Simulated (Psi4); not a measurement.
# PH3S (SMILES [PH3]=S): M06-2X/6-31+G(d,p) (spherical functions, sweep point 5)

Aim: the energy change on altering one bond length of PH3S at M06-2X/6-31+G** (spherical functions, sweep point 5), from 2 runs. 

The results are computed with Psi4 1.11.

## Step 1: Starting point

The species is PH3S (5 atoms), meant as a singlet with charge 0. SMILES: `[PH3]=S`. Geometry: relaxed at GFN2-xTB.

Bond lengths: P1–S2 1.914 Å, P1–H3 1.394 Å, P1–H4 1.394 Å, P1–H5 1.394 Å. Angles: S2–P1–H3 118.2°, S2–P1–H4 118.2°, S2–P1–H5 118.2°, H3–P1–H4 99.6°, H3–P1–H5 99.4°, H4–P1–H5 99.4°.

## Step 2: The energy at M06-2X/6-31+G(d,p) (spherical functions, sweep point 5)

Contents of h3ps.dat:

```
memory 1600 MB

molecule system {
  P      0.007920    -0.006600     0.007660
  S      1.261690    -0.941140     1.111260
  H     -1.166840     0.461930     0.594540
  H     -0.532470    -0.676580    -1.089190
  H      0.429710     1.162380    -0.624270
  symmetry c1
}

set basis 6-31+G**
set puream true
set scf_type pk
set dft_radial_points 99
set dft_spherical_points 590

result, w = energy('m06-2x', return_wfn=True)
```

The run is started by

```console
psi4 h3ps.dat h3ps.out -n 1
```

h3ps.out:

```text
Psi4 1.11 release

   => Loading Basis Set <=

    Name: 6-31+G**
    Role: ORBITAL
    Keyword: BASIS

         ---------------------------------------------------------
                                   SCF
                              RKS Reference
                        1 Threads,   1525 MiB Core
         ---------------------------------------------------------

  ==> Geometry <==

    Molecular point group: c1
    Full point group: C1

    Geometry (in Angstrom), charge = 0, multiplicity = 1:

       Center              X                  Y                   Z               Mass
    ------------   -----------------  -----------------  -----------------  -----------------
         P           -0.587881609039     0.438144331055    -0.517415495768    30.973761998420
         S            0.665888390961    -0.496395668945     0.586184504232    31.972071174400
         H           -1.762641609039     0.906674331055     0.069464504232     1.007825032230
         H           -1.128271609039    -0.231835668945    -1.614265495768     1.007825032230
         H           -0.166091609039     1.607124331055    -1.149345495768     1.007825032230

  Running in c1 symmetry.

  Rotational constants: A =      3.69450  B =      0.24941  C =      0.24939 [cm^-1]
  Rotational constants: A = 110758.43741  B =   7477.19208  C =   7476.50502 [MHz]
  Nuclear repulsion =   93.089271308523081

  Charge       = 0
  Multiplicity = 1
  Electrons    = 34
  Nalpha       = 17
  Nbeta        = 17

  ==> Algorithm <==

  SCF Algorithm Type is PK.
  DIIS enabled.
  MOM disabled.
  Fractional occupation disabled.
  Guess Type is SAD.
  Energy threshold   = 1.00e-06
  Density threshold  = 1.00e-06
  Integral threshold = 1.00e-12

  ==> Primary Basis <==

  Basis Set: 6-31+G**
    Blend: 6-31+G**
    Number of shells: 29
    Number of basis functions: 59
    Number of Cartesian functions: 61
    Spherical Harmonics?: true
    Max angular momentum: 2

  ==> DFT Potential <==

   => LibXC <=

    Version 7.1.2

   => Composite Functional: M06-2X <=

    Deriv               =              1
    GGA                 =           TRUE
    Meta                =           TRUE

    Exchange Hybrid     =           TRUE
    MP2 Hybrid          =          FALSE

   => Exchange Functionals <=

    1.0000   XC_HYB_MGGA_X_M06_2X

   => Exact (HF) Exchange <=

    0.5400               HF

   => Correlation Functionals <=

    1.0000   XC_MGGA_C_M06_2X

   => LibXC Density Thresholds  <==

    XC_MGGA_C_M06_2X:  1.00E-12
    XC_HYB_MGGA_X_M06_2X:  1.00E-15

   => Molecular Quadrature <=

    Radial Scheme          =       TREUTLER
    Pruning Scheme         =           NONE
    Nuclear Scheme         =       TREUTLER

    Blocking Scheme        =         OCTREE
    BS radius alpha        =              1
    Pruning alpha          =              1
    Radial Points          =             99
    Spherical Points       =            590
    Total Points           =         282018
    Total Blocks           =           2111
    Max Points             =            256
    Max Functions          =             58
    Weights Tolerance      =       1.00E-15

  ==> Integral Setup <==

  Using in-core PK algorithm.
   Calculation information:
      Number of atoms:                   5
      Number of AO shells:              29
      Number of primitives:             73
      Number of atomic orbitals:        61
      Number of basis functions:        59

      Integral cutoff                 1.00e-12
      Number of threads:                 1

  Performing in-core PK
  Using 3134670 doubles for integral storage.
  We computed 92406 shell quartets total.
  Whereas there are 94830 unique shell quartets.

  ==> DiskJK: Disk-Based J/K Matrices <==

    J tasked:                  Yes
    K tasked:                  Yes
    wK tasked:                  No
    Memory [MiB]:               92
    Schwarz Cutoff:          1E-12

  Cached 50.0% of DFT collocation blocks in 0.508 [GiB].

  Minimum eigenvalue in the overlap matrix is 1.5894136243E-03.
  Reciprocal condition number of the overlap matrix is 2.9016544485E-04.
    Using symmetric orthogonalization.

  ==> Pre-Iterations <==

  SCF Guess: Superposition of Atomic Densities via on-the-fly atomic UHF (no occupation information).

   -------------------------
    Irrep   Nso     Nmo
   -------------------------
     A         59      59
   -------------------------
    Total      59      59
   -------------------------

  ==> Iterations <==

                        Total Energy        Delta E     RMS |[F,P]|

   @RKS iter SAD:  -741.18623658619583   -7.41186e+02   0.00000e+00
   @RKS iter   1:  -741.17187020605115    1.43664e-02   4.89897e-03 ADIIS/DIIS
   @RKS iter   2:  -741.17421912724888   -2.34892e-03   5.06570e-03 ADIIS/DIIS
   @RKS iter   3:  -741.23913274457186   -6.49136e-02   6.06472e-04 ADIIS/DIIS
   @RKS iter   4:  -741.23992476151625   -7.92017e-04   1.66049e-04 ADIIS/DIIS
   @RKS iter   5:  -741.23999709741304   -7.23359e-05   2.87426e-05 DIIS
   @RKS iter   6:  -741.23999904687741   -1.94946e-06   3.59483e-06 DIIS
   @RKS iter   7:  -741.23999909167969   -4.48023e-08   6.97083e-07 DIIS
  Energy and wave function converged.

  ==> Post-Iterations <==

   Electrons on quadrature grid:
      Ntotal   =   34.0000000256 ; deviation = 2.556e-08

    Orbital Energies [Eh]
    ---------------------

    Doubly Occupied:

       1A    -89.861901     2A    -78.117053     3A     -8.226619
       4A     -6.936829     5A     -6.146236     6A     -6.139544
       7A     -6.139544     8A     -5.050225     9A     -5.050223
      10A     -5.049959    11A     -0.863387    12A     -0.705155
      13A     -0.516359    14A     -0.516102    15A     -0.433827
      16A     -0.296202    17A     -0.296169

    Virtual:

      18A     -0.008984    19A      0.010945    20A      0.034989
      21A      0.035016    22A      0.065798    23A      0.066123
      24A      0.073288    25A      0.092902    26A      0.104228
      27A      0.104231    28A      0.150665    29A      0.204450
      30A      0.358794    31A      0.401330    32A      0.401406
      33A      0.466247    34A      0.546635    35A      0.563519
      36A      0.563628    37A      0.582637    38A      0.582644
      39A      0.663967    40A      0.686610    41A      0.686787
      42A      0.839754    43A      0.874480    44A      0.874520
      45A      0.972209    46A      0.972410    47A      1.031665
      48A      1.262851    49A      1.263019    50A      1.371805
      51A      1.965647    52A      2.046850    53A      2.046891
      54A      2.208105    55A      2.208401    56A      2.284647
      57A      2.606922    58A      2.789432    59A      2.790071

    Final Occupation by Irrep:
              A
    DOCC [    17 ]
    NA   [    17 ]
    NB   [    17 ]

  @RKS Final Energy:  -741.23999909167969

   => Energetics <=

    Nuclear Repulsion Energy =             93.0892713085230810
    One-Electron Energy =               -1208.7718107395253355
    Two-Electron Energy =                 398.1658894171362135
    DFT Exchange-Correlation Energy =     -23.7233490778138005
    Empirical Dispersion Energy =           0.0000000000000000
    VV10 Nonlocal Energy =                  0.0000000000000000
    Total Energy =                       -741.2399990916798060

Computation Completed

Properties will be evaluated at   0.000000,   0.000000,   0.000000 [a0]

Properties computed using the SCF density matrix

 Multipole Moments:

 ------------------------------------------------------------------------------------
     Multipole            Electronic (a.u.)      Nuclear  (a.u.)        Total (a.u.)
 ------------------------------------------------------------------------------------

 L = 1.  Multiply by 2.5417464519 to convert [e a0] to [Debye]
 Dipole X            :          1.2573058           -2.3073834           -1.0500776
 Dipole Y            :         -0.9407929            1.7230471            0.7822542
 Dipole Z            :          1.1101689           -2.0341520           -0.9239830
 Magnitude           :                                                    1.6026007

 ------------------------------------------------------------------------------------

	total time  =          8 seconds =       0.13 minutes

    Psi4 run time: 0:00:08.51
```

It took 9.6 s on 1 thread of Intel Xeon Platinum 8488C (Sapphire Rapids), shared host; peak memory 0.77 GiB.

## Step 3: The distorted shape

Contents of job.dat:

```
memory 1.6 GB

molecule m {
  0 1
  P      0.278116     0.328391     0.556087
  S      1.531886    -0.606149     1.659687
  H     -0.896644     0.796921     1.142967
  H     -0.532470    -0.676580    -1.089190
  H      0.699906     1.497371    -0.075843
  symmetry c1
}

set puream true
set scf_type pk
set dft_radial_points 99
set dft_spherical_points 590

energy('m06-2x/6-31+G**')
```

The run is started by

```console
psi4 job.dat job.out -n 1
```

job.out:

```text
Psi4 1.11 release

   => Loading Basis Set <=

    Name: 6-31+G**
    Role: ORBITAL
    Keyword: BASIS

         ---------------------------------------------------------
                                   SCF
                              RKS Reference
                        1 Threads,   1525 MiB Core
         ---------------------------------------------------------

  ==> Geometry <==

    Molecular point group: c1
    Full point group: C1

    Geometry (in Angstrom), charge = 0, multiplicity = 1:

       Center              X                  Y                   Z               Mass
    ------------   -----------------  -----------------  -----------------  -----------------
         P           -0.583753775967     0.443262049040    -0.509037077479    30.973761998420
         S            0.670016224033    -0.491277950960     0.594562922521    31.972071174400
         H           -1.758513775967     0.911792049040     0.077842922521     1.007825032230
         H           -1.394339775967    -0.561708950960    -2.154314077479     1.007825032230
         H           -0.161963775967     1.612242049040    -1.140967077479     1.007825032230

  Running in c1 symmetry.

  Rotational constants: A =      2.62627  B =      0.24512  C =      0.23867 [cm^-1]
  Rotational constants: A =  78733.55721  B =   7348.49153  C =   7155.14779 [MHz]
  Nuclear repulsion =   90.579658817520325

  Charge       = 0
  Multiplicity = 1
  Electrons    = 34
  Nalpha       = 17
  Nbeta        = 17

  ==> Algorithm <==

  SCF Algorithm Type is PK.
  DIIS enabled.
  MOM disabled.
  Fractional occupation disabled.
  Guess Type is SAD.
  Energy threshold   = 1.00e-06
  Density threshold  = 1.00e-06
  Integral threshold = 1.00e-12

  ==> Primary Basis <==

  Basis Set: 6-31+G**
    Blend: 6-31+G**
    Number of shells: 29
    Number of basis functions: 59
    Number of Cartesian functions: 61
    Spherical Harmonics?: true
    Max angular momentum: 2

  ==> DFT Potential <==

   => LibXC <=

    Version 7.1.2

   => Composite Functional: M06-2X <=

    Deriv               =              1
    GGA                 =           TRUE
    Meta                =           TRUE

    Exchange Hybrid     =           TRUE
    MP2 Hybrid          =          FALSE

   => Exchange Functionals <=

    1.0000   XC_HYB_MGGA_X_M06_2X

   => Exact (HF) Exchange <=

    0.5400               HF

   => Correlation Functionals <=

    1.0000   XC_MGGA_C_M06_2X

   => LibXC Density Thresholds  <==

    XC_MGGA_C_M06_2X:  1.00E-12
    XC_HYB_MGGA_X_M06_2X:  1.00E-15

   => Molecular Quadrature <=

    Radial Scheme          =       TREUTLER
    Pruning Scheme         =           NONE
    Nuclear Scheme         =       TREUTLER

    Blocking Scheme        =         OCTREE
    BS radius alpha        =              1
    Pruning alpha          =              1
    Radial Points          =             99
    Spherical Points       =            590
    Total Points           =         282684
    Total Blocks           =           2123
    Max Points             =            256
    Max Functions          =             58
    Weights Tolerance      =       1.00E-15

  ==> Integral Setup <==

  Using in-core PK algorithm.
   Calculation information:
      Number of atoms:                   5
      Number of AO shells:              29
      Number of primitives:             73
      Number of atomic orbitals:        61
      Number of basis functions:        59

      Integral cutoff                 1.00e-12
      Number of threads:                 1

  Performing in-core PK
  Using 3134670 doubles for integral storage.
  We computed 90915 shell quartets total.
  Whereas there are 94830 unique shell quartets.

  ==> DiskJK: Disk-Based J/K Matrices <==

    J tasked:                  Yes
    K tasked:                  Yes
    wK tasked:                  No
    Memory [MiB]:               97
    Schwarz Cutoff:          1E-12

  Cached 100.0% of DFT collocation blocks in 1.022 [GiB].

  Minimum eigenvalue in the overlap matrix is 1.5716683775E-03.
  Reciprocal condition number of the overlap matrix is 3.0026612430E-04.
    Using symmetric orthogonalization.

  ==> Pre-Iterations <==

  SCF Guess: Superposition of Atomic Densities via on-the-fly atomic UHF (no occupation information).

   -------------------------
    Irrep   Nso     Nmo
   -------------------------
     A         59      59
   -------------------------
    Total      59      59
   -------------------------

  ==> Iterations <==

                        Total Energy        Delta E     RMS |[F,P]|

   @RKS iter SAD:  -740.97396285182481   -7.40974e+02   0.00000e+00
   @RKS iter   1:  -741.07852969430257   -1.04567e-01   5.27648e-03 ADIIS/DIIS
   @RKS iter   2:  -740.98600275061142    9.25269e-02   7.89313e-03 ADIIS/DIIS
   @RKS iter   3:  -741.16776959309459   -1.81767e-01   8.30972e-04 ADIIS/DIIS
   @RKS iter   4:  -741.16906543844357   -1.29585e-03   3.75299e-04 ADIIS/DIIS
   @RKS iter   5:  -741.16946057601899   -3.95138e-04   6.70226e-05 DIIS
   @RKS iter   6:  -741.16947635255838   -1.57765e-05   1.07519e-05 DIIS
   @RKS iter   7:  -741.16947693340614   -5.80848e-07   4.24492e-06 DIIS
   @RKS iter   8:  -741.16947701800552   -8.45994e-08   1.31079e-06 DIIS
   @RKS iter   9:  -741.16947702832363   -1.03181e-08   1.78558e-07 DIIS
  Energy and wave function converged.

  ==> Post-Iterations <==

   Electrons on quadrature grid:
      Ntotal   =   33.9999999873 ; deviation = -1.274e-08

    Orbital Energies [Eh]
    ---------------------

    Doubly Occupied:

       1A    -89.884705     2A    -78.137018     3A     -8.248629
       4A     -6.952238     5A     -6.167858     6A     -6.162278
       7A     -6.161091     8A     -5.066050     9A     -5.065168
      10A     -5.065063    11A     -0.864214    12A     -0.696476
      13A     -0.520546    14A     -0.456475    15A     -0.416676
      16A     -0.310682    17A     -0.297538

    Virtual:

      18A     -0.068299    19A      0.004154    20A      0.011498
      21A      0.034486    22A      0.059514    23A      0.065245
      24A      0.068074    25A      0.090650    26A      0.097174
      27A      0.099319    28A      0.139963    29A      0.163616
      30A      0.355034    31A      0.397613    32A      0.398487
      33A      0.454758    34A      0.530553    35A      0.559465
      36A      0.559935    37A      0.576917    38A      0.578202
      39A      0.645599    40A      0.686675    41A      0.710213
      42A      0.830810    43A      0.855812    44A      0.861222
      45A      0.953630    46A      0.958808    47A      0.970582
      48A      1.102053    49A      1.256132    50A      1.352871
      51A      1.980075    52A      2.008582    53A      2.039411
      54A      2.074927    55A      2.085466    56A      2.205912
      57A      2.234957    58A      2.633635    59A      2.767859

    Final Occupation by Irrep:
              A
    DOCC [    17 ]
    NA   [    17 ]
    NB   [    17 ]

  @RKS Final Energy:  -741.16947702832363

   => Energetics <=

    Nuclear Repulsion Energy =             90.5796588175203254
    One-Electron Energy =               -1203.4013303502840699
    Two-Electron Energy =                 395.3161364366177395
    DFT Exchange-Correlation Energy =     -23.6639419321776536
    Empirical Dispersion Energy =           0.0000000000000000
    VV10 Nonlocal Energy =                  0.0000000000000000
    Total Energy =                       -741.1694770283236267

Computation Completed

Properties will be evaluated at   0.000000,   0.000000,   0.000000 [a0]

Properties computed using the SCF density matrix

 Multipole Moments:

 ------------------------------------------------------------------------------------
     Multipole            Electronic (a.u.)      Nuclear  (a.u.)        Total (a.u.)
 ------------------------------------------------------------------------------------

 L = 1.  Multiply by 2.5417464519 to convert [e a0] to [Debye]
 Dipole X            :          1.8203073           -2.5527637           -0.7324564
 Dipole Y            :         -0.5376996            1.4188228            0.8811232
 Dipole Z            :          2.0811795           -2.5322096           -0.4510301
 Magnitude           :                                                    1.2313807

 ------------------------------------------------------------------------------------

	total time  =          8 seconds =       0.13 minutes

    Psi4 run time: 0:00:08.30
```

Wall time 9.6 s (1 thread of Intel Xeon Platinum 8488C (Sapphire Rapids), shared host); peak memory 1.3 GiB.

## Step 4: What came out

Level: M06-2X/6-31+G** (spherical functions, sweep point 5).

| quantity | value |
| --- | --- |
| first shape: total energy | -741.24000 Eh |
| first shape: dipole moment | 4.07 D |
| first shape: HOMO energy | -8.06 eV |
| first shape: LUMO energy | -0.24 eV |
| first shape: HOMO–LUMO gap | 7.81 eV |
| distorted shape: total energy | -741.16948 Eh |
| distorted shape: dipole moment | 3.13 D |
| distorted shape: HOMO energy | -8.10 eV |
| distorted shape: LUMO energy | -1.86 eV |
| distorted shape: HOMO–LUMO gap | 6.24 eV |
| energy change with the P1–H4 bond stretched from 1.394 to 2.091 Å | 1.919 eV |

With the P1–H4 bond stretched from 1.394 to 2.091 Å the energy rises by 1.92 eV (185 kJ/mol). The first shape isn't relaxed at this level, so the change isn't measured from a minimum.
